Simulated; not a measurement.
The input, for the program:

```yaml
crystal:
  periodic: [false, false, false]
  atoms:
    - {symbol: Ge, position_ang: [0.000000, -0.029979, 0.015933]}
    - {symbol: H, position_ang: [0.000000, 1.420676, -2.498626]}
    - {symbol: H, position_ang: [0.000000, 0.739840, 1.350334]}
basis:
  gaussian: {orbitals: cc-pVDZ}
magnetization: {spin_polarized: false, initial_magnetization: 2}
hamiltonian: {pseudopotentials: {relativity: scalar}}
correlation: {method: ccsd_t, frozen_orbitals: {Ge: 0}}
accuracy: high
scf: {lower_state_search: off}
```

```sh
$ dft run in.yaml --threads 1 --pin off --events-out ev --progress --plain --max-ram 2393MiB
```

Task: One thing in this input was set wrong on purpose, beside settings that are merely unusual. What is the gravest fault, and what does the program do?

Result: Wrong frozen-orbital counts. How the run ends: refused.
```
these checks for a lower state are left out or cut short: stability, starts, cluster_reference, orbital_swaps, neighbouring_geometries, increment
Error: "frozen_orbitals" has no count for H
```

Time and hardware: the CCSD(T)/cc-pVDZ run behind this (3 atoms in its input) lasted 0.03 s of wall time on one thread of Arm Neoverse V1. The host was shared, and the program was a development build.
